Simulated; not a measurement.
## Rock-salt BaO: TA phonon frequency at X by level of theory

No measured value is used here.

```csv
level (code),value (cm⁻¹),cell (Å³/atom)
LDA,…,20.06
PBE,…,21.65
B3LYP (VWN-RPA form),84,21.95
HSE06,83,21.16
LC-ωPBE,84,21.10
PBE0,83,21.15
Hartree–Fock,87,22.38
```

Problem. What belongs in the gaps?

Solution. 
- LDA, value (cm⁻¹): 72
- PBE, value (cm⁻¹): 80

Each level is taken at its own relaxed cell. The program's density-functional and Hartree–Fock values are scalar-relativistic unless marked +SOC, with PAW data made under PBE.
